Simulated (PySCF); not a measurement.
Species: C4H10N (doublet state).
Structure used (GFN2-xTB), in Å, numbered top down from 1:
```
atom  x, y, z in Å
C1     2.0586    0.3669    0.1743
N2     0.9227    0.0021   -0.5611
C3    -0.2676   -0.2543    0.1462
C4    -1.0952    1.0513    0.2122
C5    -1.0725   -1.3297   -0.5868
H6     1.9563    0.2699    1.2666
H7     2.9055   -0.2383   -0.1702
H8     2.3238    1.4049   -0.0693
H9    -0.0747   -0.5756    1.1894
H10   -2.0483    0.8572    0.6973
H11   -0.5541    1.8074    0.7761
H12   -1.2692    1.4187   -0.7953
H13   -1.2645   -1.0100   -1.6067
H14   -0.5081   -2.2580   -0.6162
H15   -2.0172   -1.5046   -0.0783
```

The hyperfine couplings belong to this conformer and change with its torsions.

The species is `C[N]C(C)C` [radical].

Computed, not measured: PySCF, UKS B3LYP, pcH-1 on C H N, non-relativistic, mean-field spin-orbit, GIAO. Isolated species at its GFN2-xTB geometry (one conformer only). A GFN2-xTB geometry isn't a minimum of the functional, and hyperfine couplings can be far from their values at a DFT geometry. Stability of the SCF solution: not tested.

Give the principal g shifts and their parts.

```csv
Δg (ppm),1,2,3
relativistic mass correction,-213,-213,-213
gauge correction,-10,42,41
orbital Zeeman/spin–orbit,4,1714,4933
total,-219,1543,4760
```

So g = 2.00210, 2.00386, 2.00708 and g_iso = 2.00435; the tensor is rhombic: the two nearest values differ by 35 % of g3 − g1. 

What are the electron Larmor frequencies g μB B/h along the three axes at 350 mT?

9.8077, 9.8163, 9.8321 GHz for g1, g2 and g3, a range of 24.4 MHz.

Average each term over the three axes. Which is largest in size?

The orbital-Zeeman/spin–orbit term 2217, the mass correction -213 and the gauge correction 24 ppm, for a total of 2028 ppm. The orbital-Zeeman/spin–orbit term is the largest in size. The mass correction is the same along every axis, so the anisotropy comes from the other two: their spans along these axes are 52 (gauge) and 4929 ppm (orbital Zeeman/spin–orbit).

What effective moment and Curie constant follow for a powder?

With the mean of g² = 4.0174 and S(S+1) = 0.75: μ_eff = √(⟨g²⟩S(S+1)) = 1.736 μB and χT = 0.12505·⟨g²⟩·S(S+1) = 0.377 cm³ K/mol (cgs; spin-Hamiltonian part alone).

In a frozen sample, at which fields do the three g values resonate at 9.5, 34, 94 and 263 GHz (hyperfine left aside), and which band first spreads them over more than twice a line width of 0.3 mT?

| band | GHz | B(g3) mT | B(g2) mT | B(g1) mT | spread mT |
| --- | --- | --- | --- | --- | --- |
| X | 9.5 | 338.18 | 338.72 | 339.02 | 0.84 |
| Q | 34.0 | 1210.33 | 1212.27 | 1213.34 | 3.01 |
| W | 94.0 | 3346.20 | 3351.57 | 3354.52 | 8.32 |
| J | 263.0 | 9362.24 | 9377.27 | 9385.52 | 23.29 |

The spread grows in proportion to the frequency. X band is the first where it exceeds 0.6 mT.

Largest spin populations (Mulliken): N2 (+0.90), H8 (+0.07), C1 (-0.07) and C4 (+0.07). N2 is the only atom above +0.15.

The HOMO–LUMO gaps are 7.62 eV among the α and 4.53 eV among the β orbitals.

Hardware: an Arm Neoverse V1 with one thread, shared host with 32 logical CPUs at a one-minute load of 11. Cost: 34 s (grids of density and orbitals included), 0.81 GiB resident at most.
